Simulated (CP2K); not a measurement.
**GFN2-xTB run of BSiH3O (SMILES B1O[SiH2]1)**

Aim: the vertical ionisation energy of BSiH3O at GFN2-xTB, from 2 runs. 

Program for the calculation: CP2K 2026.2.

## 1. The structure to begin with

The species is BSiH3O (6 atoms), meant as a singlet with charge 0. As SMILES, `B1O[SiH2]1`. Geometry: relaxed at GFN2-xTB.

Bond lengths: B1–O2 1.320 Å, B1–Si3 1.883 Å, O2–Si3 1.796 Å, B1–H4 1.159 Å, Si3–H5 1.460 Å, Si3–H6 1.458 Å. Angles: B1–O2–Si3 72.6°, O2–B1–Si3 65.5°, B1–Si3–O2 42.0°, O2–B1–H4 132.7°, Si3–B1–H4 161.9°, B1–Si3–H5 121.4°, B1–Si3–H6 121.6°, O2–Si3–H5 103.7°, O2–Si3–H6 103.6°, H5–Si3–H6 110.5°.

## 2. Energy and gradient at GFN2-xTB

Contents of run.inp:

```
&GLOBAL
 PROJECT_NAME run
 RUN_TYPE ENERGY_FORCE
 PRINT_LEVEL MEDIUM
&END GLOBAL

&FORCE_EVAL
 METHOD QS
 &DFT
  ! Quickstep
  &QS
   METHOD XTB
   EPS_DEFAULT 1.0E-10
   &XTB
    GFN_TYPE TBLITE
    &TBLITE
     METHOD GFN2
    &END TBLITE
    CHECK_ATOMIC_CHARGES F
   &END XTB
  &END QS
  &POISSON
   PERIODIC NONE
   POISSON_SOLVER ANALYTIC
  &END POISSON
  ! SCF settings
  &SCF
   SCF_GUESS ATOMIC
   EPS_SCF 1.0E-06
   MAX_SCF 150
   ADDED_MOS 8
   &DIAGONALIZATION
    ALGORITHM STANDARD
   &END DIAGONALIZATION
   &MIXING
    METHOD DIRECT_P_MIXING
    ALPHA 0.4
   &END MIXING
   &SMEAR ON
    METHOD FERMI_DIRAC
    ELECTRONIC_TEMPERATURE [K] 300
   &END SMEAR
  &END SCF
  &PRINT
   &MOMENTS
    PERIODIC F
    REFERENCE COM
    MAX_MOMENT 1
   &END MOMENTS
   &MO ON
    ENERGIES T
    OCCUPATION_NUMBERS T
    NDIGITS 6
    &EACH
     QS_SCF 0
    &END EACH
    ADD_LAST NUMERIC
   &END MO
   &HIRSHFELD OFF
   &END HIRSHFELD
  &END PRINT
 &END DFT
 &SUBSYS
  &CELL
   ABC 13.5 12.1 12.4
   PERIODIC NONE
  &END CELL
  &COORD
   UNIT bohr
   B     -1.7598830    -0.9774230    -0.7211195
   O      0.3522072    -2.0487844     0.0612838
   Si     0.7489929     1.3096369     0.3482009
   H     -3.6364756    -1.7924430    -1.5010095
   H      2.9665866     1.8395161    -1.2040768
   H      1.3285531     1.6694974     3.0167210
  &END COORD
  &TOPOLOGY
   &CENTER_COORDINATES
   &END CENTER_COORDINATES
  &END TOPOLOGY
 &END SUBSYS
 ! extra output
 &PRINT
  &FORCES ON
  &END FORCES
 &END PRINT
&END FORCE_EVAL
```

Started as:

```console
OMP_NUM_THREADS=1 cp2k.psmp -i run.inp -o run.out
```

Log:

```text
CP2K| version string:                                       CP2K version 2026.2
[...]
 GLOBAL| Method name                                                        CP2K
[...]
 GLOBAL| Run type                                                   ENERGY_FORCE
[...]
                             - Atoms:                                          6
[...]
                             - Spherical basis functions:                     20
[...]
 Number of electrons:                                                         16
[...]
  *** SCF run converged in    17 steps ***
[...]
  Fermi energy:                                                -0.26229384240163
[...]
 TB_DIPOLE| Moment [Debye]         -1.05125446       2.73977684      -0.29263769
 TB_DIPOLE| Derivative [a.u.]       0.00000000       0.00000000       0.00000000
[...]
 ENERGY| Total FORCE_EVAL ( QS ) energy [hartree]             -8.570672076945824
 FORCES| Atomic forces [hartree/bohr]
 FORCES|   Atom     x               y               z               |f|
 FORCES|      1  3.08009382E-04 -1.24498759E-04 -1.30964569E-04   3.57101440E-04
 FORCES|      2 -7.87094032E-05 -2.48193416E-04 -2.68502705E-05   2.61755762E-04
 FORCES|      3  6.65454093E-05  3.12606233E-04 -5.26176614E-04   6.15640136E-04
 FORCES|      4 -1.06169661E-04  1.06898286E-04  1.26133916E-04   1.96491743E-04
 FORCES|      5 -2.11272520E-04 -7.92789317E-05  1.01190094E-04   2.47306817E-04
 FORCES|      6  2.15967933E-05  3.24665875E-05  4.56667443E-04   4.58329199E-04
 FORCES| Sum     8.11457563E-17 -9.28009297E-17  2.74845251E-17
 FORCES| Total atomic force                                       1.26301407E-16
[...]
```

Run time: 0.92 s. Hardware: 1 thread of Intel Xeon Platinum 8488C (Sapphire Rapids), shared host; peak memory 0.19 GiB.

## 3. The doublet cation at the same level

Contents of gas.inp:

```
&GLOBAL
 PROJECT gas
 RUN_TYPE ENERGY_FORCE
 PRINT_LEVEL MEDIUM
&END GLOBAL
&FORCE_EVAL
 METHOD QS
 &DFT
  CHARGE 1
  MULTIPLICITY 2
  UNRESTRICTED_KOHN_SHAM T
  &QS
   METHOD XTB
   EPS_DEFAULT 1.0E-10
   &XTB
    GFN_TYPE TBLITE
    &TBLITE
     METHOD GFN2
    &END TBLITE
    CHECK_ATOMIC_CHARGES F
   &END XTB
  &END QS
  ! isolated system
  &POISSON
   PERIODIC NONE
   POISSON_SOLVER ANALYTIC
  &END POISSON
  &SCF
   SCF_GUESS ATOMIC
   EPS_SCF 1.0E-06
   MAX_SCF 150
   ADDED_MOS 2
   &DIAGONALIZATION
    ALGORITHM STANDARD
   &END DIAGONALIZATION
   &MIXING
    METHOD DIRECT_P_MIXING
    ALPHA 0.4
   &END MIXING
   &SMEAR ON
    METHOD FERMI_DIRAC
    ELECTRONIC_TEMPERATURE [K] 300
   &END SMEAR
  &END SCF
  ! extra output
  &PRINT
   &MOMENTS
    PERIODIC F
    REFERENCE COM
    MAX_MOMENT 1
   &END MOMENTS
   &MO ON
    ENERGIES T
    OCCUPATION_NUMBERS T
    NDIGITS 6
    &EACH
     QS_SCF 0
    &END EACH
    ADD_LAST NUMERIC
   &END MO
   &HIRSHFELD OFF
   &END HIRSHFELD
  &END PRINT
 &END DFT
 ! structure
 &SUBSYS
  &CELL
   ABC 13.5 12.1 12.4
   PERIODIC NONE
  &END CELL
  &COORD
   UNIT bohr
   B     -1.7598830    -0.9774230    -0.7211195
   O      0.3522072    -2.0487844     0.0612838
   Si     0.7489929     1.3096369     0.3482009
   H     -3.6364756    -1.7924430    -1.5010095
   H      2.9665866     1.8395161    -1.2040768
   H      1.3285531     1.6694974     3.0167210
  &END COORD
  &TOPOLOGY
   &CENTER_COORDINATES
   &END CENTER_COORDINATES
  &END TOPOLOGY
 &END SUBSYS
 &PRINT
  &FORCES ON
  &END FORCES
 &END PRINT
&END FORCE_EVAL
```

Started as:

```console
OMP_NUM_THREADS=1 cp2k.psmp -i gas.inp -o gas.out
```

Log:

```text
CP2K| version string:                                       CP2K version 2026.2
[...]
 GLOBAL| Method name                                                        CP2K
[...]
 GLOBAL| Run type                                                   ENERGY_FORCE
[...]
                             - Atoms:                                          6
[...]
                             - Spherical basis functions:                     20
[...]
 Number of electrons:                                                          8
[...]
  *** SCF run converged in    20 steps ***
[...]
  Fermi energy:                                                -0.61670043713662
[...]
 TB_DIPOLE| Moment [Debye]         -0.85896442       3.19325324      -0.21469141
 TB_DIPOLE| Derivative [a.u.]       0.00000000       0.00000000       0.00000000
[...]
 ENERGY| Total FORCE_EVAL ( QS ) energy [hartree]             -8.089332442132758
 FORCES| Atomic forces [hartree/bohr]
 FORCES|   Atom     x               y               z               |f|
 FORCES|      1  4.70063721E-03 -6.79815920E-02 -1.17631429E-03   6.81540649E-02
 FORCES|      2 -4.17408590E-02  3.79002614E-02 -1.46778491E-02   5.82594917E-02
 FORCES|      3  5.33447130E-02  1.45174945E-02  2.07560877E-02   5.90527834E-02
 FORCES|      4 -2.64104108E-03  7.89664358E-03 -5.50436355E-04   8.34476231E-03
 FORCES|      5 -4.93329569E-03  3.99110902E-03 -7.61424436E-03   9.91176447E-03
 FORCES|      6 -8.73015447E-03  3.67608351E-03  3.26275636E-03   1.00187208E-02
 FORCES| Sum     9.54097912E-17  9.15066634E-17 -1.60461922E-17
 FORCES| Total atomic force                                       1.33168983E-16
[...]
```

It took 0.97 s on 1 thread of Intel Xeon Platinum 8488C (Sapphire Rapids), shared host; peak memory 0.19 GiB.

## 4. What came out

Level: GFN2-xTB.

| quantity | value |
| --- | --- |
| singlet BSiH3O: total energy | -8.57067 Eh |
| singlet BSiH3O: dipole moment (from atomic charges alone) | 2.95 D |
| singlet BSiH3O: HOMO energy | -9.61 eV |
| singlet BSiH3O: LUMO energy | -6.24 eV |
| singlet BSiH3O: HOMO–LUMO gap | 3.37 eV |
| singlet BSiH3O: largest force on an atom | 0.032 eV/Å |
| doublet cation: total energy | -8.08933 Eh |
| doublet cation: HOMO energy (highest over α and β) | -16.94 eV |
| doublet cation: LUMO energy (lowest over α and β) | -16.62 eV |
| doublet cation: largest force on an atom | 3.505 eV/Å |
| vertical ionisation energy (to the doublet cation) | 13.098 eV |

In words: Removing an electron at fixed nuclei costs 13.10 eV (302 kcal/mol). No empirical shift is applied, and without it xTB methods put this difference several eV too high. The dipole (singlet BSiH3O) comes from point charges on the atoms alone, without atomic dipoles, so it is partial.
